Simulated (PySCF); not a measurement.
# BSiH3 (SMILES B[SiH]): MC-PDFT(8,9)/def2-SVPD

What is the vertical ionisation energy of BSiH3 at MC-PDFT(8,9)/def2-SVPD? 

The results are computed with PySCF 2.14.0.

7 further runs of the same task are left out: 1 for a faulty analytic Hessian, 3 that didn't finish, 3 set aside as unsound or not needed.

## (1) The structure to begin with

The species is BSiH3 (5 atoms), meant as a triplet with charge 0. SMILES: `B[SiH]`. The coordinates come from a GFN2-xTB relaxation.

Bond lengths: B1–Si2 1.878 Å, B1–H3 1.179 Å, B1–H4 1.176 Å, Si2–H5 1.476 Å. Angles: B1–Si2–H5 134.9°, Si2–B1–H3 120.6°, Si2–B1–H4 121.0°, H3–B1–H4 118.4°.

## (2) The energy at MC-PDFT(8,9)/def2-SVPD

File run.py:

```python
# B[SiH]
from pyscf import gto, scf, mcpdft

system = gto.M(
    atom=[
    ('B', (-0.206730, -0.708170, 0.126670)),
    ('Si', (0.760780, 0.829450, -0.350440)),
    ('H', (-1.303690, -0.620750, 0.549520)),
    ('H', (0.263590, -1.779740, 0.010050)),
    ('H', (0.486040, 2.279200, -0.335800)),
],
    verbose=3,
    basis='def2-svpd',
    spin=2,
    max_memory=1860,
)

calc0 = scf.ROHF(system)
calc0 = calc0.newton()
calc0.kernel()

cas = mcpdft.CASSCF(calc0, 'ftBLYP', 9, 8)
cas.fix_spin_(ss=2.0)
cas.natorb = True
cas.kernel()
etot = cas.e_tot
print(f'total energy: {etot:.8f} hartree')
dip = calc0.dip_moment()
pop, q = calc0.mulliken_pop()
```

Started as:

```bash
$ OMP_NUM_THREADS=1 python run.py
```

The log of the run:

```text
converged SCF energy = -315.15190242982
CASSCF energy = -315.206562179576
CASCI E = -315.206562179576  E(CI) = -12.4680297605306  S^2 = 2.0000000
MC-PDFT state 0 E = -315.9455031580654, Eot(ftBLYP) = -26.14494259405915
total energy: -315.94550316 hartree
Dipole moment(X, Y, Z, Debye):  0.06037,  0.60593, -0.06146
 ** Mulliken pop  **
pop of  0 B 1s            1.99011
pop of  0 B 2s            0.83139
pop of  0 B 3s            0.23114
pop of  0 B 4s           -0.02621
pop of  0 B 2px           0.61488
pop of  0 B 2py           0.68561
pop of  0 B 2pz           0.17821
pop of  0 B 3px           0.26873
pop of  0 B 3py           0.19626
pop of  0 B 3pz           0.12343
pop of  0 B 3dxy          0.01160
pop of  0 B 3dyz          0.00468
pop of  0 B 3dz^2         0.00376
pop of  0 B 3dxz          0.00386
pop of  0 B 3dx2-y2       0.01121
pop of  0 B 4dxy         -0.00007
pop of  0 B 4dyz          0.00228
pop of  0 B 4dz^2        -0.00104
pop of  0 B 4dxz         -0.00179
pop of  0 B 4dx2-y2      -0.01774
pop of  1 Si 1s           1.99939
pop of  1 Si 2s           1.99061
pop of  1 Si 3s           1.04049
pop of  1 Si 4s           0.36656
pop of  1 Si 5s           0.01239
pop of  1 Si 2px          1.97887
pop of  1 Si 2py          1.98158
pop of  1 Si 2pz          1.97831
pop of  1 Si 3px          0.35171
pop of  1 Si 3py          0.47299
pop of  1 Si 3pz          0.30654
pop of  1 Si 4px          0.50397
pop of  1 Si 4py          0.44962
pop of  1 Si 4pz          0.51412
pop of  1 Si 3dxy         0.02532
pop of  1 Si 3dyz         0.00871
pop of  1 Si 3dz^2        0.01189
pop of  1 Si 3dxz         0.00214
pop of  1 Si 3dx2-y2      0.04166
pop of  1 Si 4dxy         0.00897
pop of  1 Si 4dyz         0.00568
pop of  1 Si 4dz^2        0.00507
pop of  1 Si 4dxz         0.00030
pop of  1 Si 4dx2-y2      0.01084
pop of  2 H 1s            0.75687
pop of  2 H 2s            0.14266
pop of  2 H 2px           0.01120
pop of  2 H 2py           0.00202
pop of  2 H 2pz           0.00210
pop of  2 H 3px          -0.00349
pop of  2 H 3py          -0.00236
pop of  2 H 3pz          -0.00323
pop of  3 H 1s            0.75675
pop of  3 H 2s            0.13850
pop of  3 H 2px           0.00331
pop of  3 H 2py           0.01135
pop of  3 H 2pz           0.00079
pop of  3 H 3px          -0.00903
pop of  3 H 3py          -0.00951
pop of  3 H 3pz          -0.00428
pop of  4 H 1s            0.72469
pop of  4 H 2s            0.30806
pop of  4 H 2px           0.00155
pop of  4 H 2py           0.01009
pop of  4 H 2pz           0.00124
pop of  4 H 3px          -0.00512
pop of  4 H 3py          -0.00913
pop of  4 H 3pz          -0.00304
 ** Mulliken atomic charges  **
charge of    0B =     -0.11028
charge of    1Si =     -0.06773
charge of    2H =      0.09424
charge of    3H =      0.11211
charge of    4H =     -0.02834
```

It took 33 s on 1 thread of Intel Xeon Platinum 8375C at 2.90GHz (Ice Lake), shared host; peak memory 0.53 GiB.

## (3) The doublet cation at the same level

File job.py:

```python
from pyscf import gto, scf, mcpdft

mol = gto.M(
    atom=[
    ('B', (-0.206730, -0.708170, 0.126670)),
    ('Si', (0.760780, 0.829450, -0.350440)),
    ('H', (-1.303690, -0.620750, 0.549520)),
    ('H', (0.263590, -1.779740, 0.010050)),
    ('H', (0.486040, 2.279200, -0.335800)),
],
    spin=1,
    max_memory=1860,
    basis='def2-svpd',
    charge=1,
    verbose=3,
)

mf = scf.ROHF(mol)
mf.kernel()
if not mf.converged:
    mf = mf.newton().run(mf.mo_coeff, mf.mo_occ)

cas = mcpdft.CASSCF(mf, 'ftBLYP', 9, 7)
cas.fix_spin_(ss=0.75)
cas.natorb = True
cas.kernel()
e_final = cas.e_tot
print('E = %.10f Eh' % e_final)
dip = mf.dip_moment()
pop, q = mf.mulliken_pop()
```

Started as:

```bash
$ OMP_NUM_THREADS=1 python job.py
```

The log of the run:

```text
converged SCF energy = -314.837603532757
CASSCF energy = -314.908471821653
CASCI E = -314.908471821653  E(CI) = -12.0866572431767  S^2 = 0.7500000
MC-PDFT state 0 E = -315.6341363276134, Eot(ftBLYP) = -25.86473817544631
E = -315.6341363276 Eh

WARN: System has nonzero charge 1; the dipole moment is origin-dependent.
Location of origin: [0. 0. 0.]

Dipole moment(X, Y, Z, Debye):  3.54471,  3.15404, -1.58799
 ** Mulliken pop  **
pop of  0 B 1s            1.99033
pop of  0 B 2s            0.86842
pop of  0 B 3s            0.17676
pop of  0 B 4s           -0.02764
pop of  0 B 2px           0.60325
pop of  0 B 2py           0.67537
pop of  0 B 2pz           0.15760
pop of  0 B 3px           0.17820
pop of  0 B 3py           0.14193
pop of  0 B 3pz           0.05938
pop of  0 B 3dxy          0.01414
pop of  0 B 3dyz          0.00589
pop of  0 B 3dz^2         0.00423
pop of  0 B 3dxz          0.00319
pop of  0 B 3dx2-y2       0.00425
pop of  0 B 4dxy          0.00211
pop of  0 B 4dyz         -0.00530
pop of  0 B 4dz^2        -0.00245
pop of  0 B 4dxz          0.00077
pop of  0 B 4dx2-y2      -0.01137
pop of  1 Si 1s           1.99942
pop of  1 Si 2s           1.99176
pop of  1 Si 3s           1.18949
pop of  1 Si 4s           0.23128
pop of  1 Si 5s           0.00904
pop of  1 Si 2px          1.97367
pop of  1 Si 2py          1.98350
pop of  1 Si 2pz          1.97901
pop of  1 Si 3px          0.11031
pop of  1 Si 3py          0.56766
pop of  1 Si 3pz          0.34448
pop of  1 Si 4px          0.10748
pop of  1 Si 4py          0.56685
pop of  1 Si 4pz          0.45335
pop of  1 Si 3dxy         0.01823
pop of  1 Si 3dyz         0.00689
pop of  1 Si 3dz^2        0.00862
pop of  1 Si 3dxz         0.00240
pop of  1 Si 3dx2-y2      0.02992
pop of  1 Si 4dxy         0.00638
pop of  1 Si 4dyz         0.00507
pop of  1 Si 4dz^2        0.00203
pop of  1 Si 4dxz         0.00247
pop of  1 Si 4dx2-y2      0.00134
pop of  2 H 1s            0.71438
pop of  2 H 2s            0.12479
pop of  2 H 2px           0.01355
pop of  2 H 2py           0.00184
pop of  2 H 2pz           0.00240
pop of  2 H 3px          -0.01465
pop of  2 H 3py          -0.00013
pop of  2 H 3pz          -0.00482
pop of  3 H 1s            0.73496
pop of  3 H 2s            0.11639
pop of  3 H 2px           0.00308
pop of  3 H 2py           0.01339
pop of  3 H 2pz           0.00062
pop of  3 H 3px          -0.00891
pop of  3 H 3py          -0.00269
pop of  3 H 3pz          -0.00564
pop of  4 H 1s            0.67145
pop of  4 H 2s            0.20195
pop of  4 H 2px           0.00099
pop of  4 H 2py           0.01241
pop of  4 H 2pz           0.00153
pop of  4 H 3px           0.00219
pop of  4 H 3py          -0.00643
pop of  4 H 3pz          -0.00234
 ** Mulliken atomic charges  **
charge of    0B =      0.16095
charge of    1Si =      0.40934
charge of    2H =      0.16264
charge of    3H =      0.14880
charge of    4H =      0.11826
```

It took 14 s on 1 thread of Intel Xeon Platinum 8375C at 2.90GHz (Ice Lake), shared host; peak memory 0.53 GiB.

## (4) What came out

At MC-PDFT(8,9)/def2-SVPD:

```
                                           quantity          value
                        triplet BSiH3: total energy  -315.94550 Eh
triplet BSiH3: dipole moment (Hartree–Fock density)         0.61 D
                       doublet cation: total energy  -315.63414 Eh
 vertical ionisation energy (to the doublet cation)       8.473 eV
```

In words: Removing an electron at fixed nuclei costs 8.47 eV (195 kcal/mol).
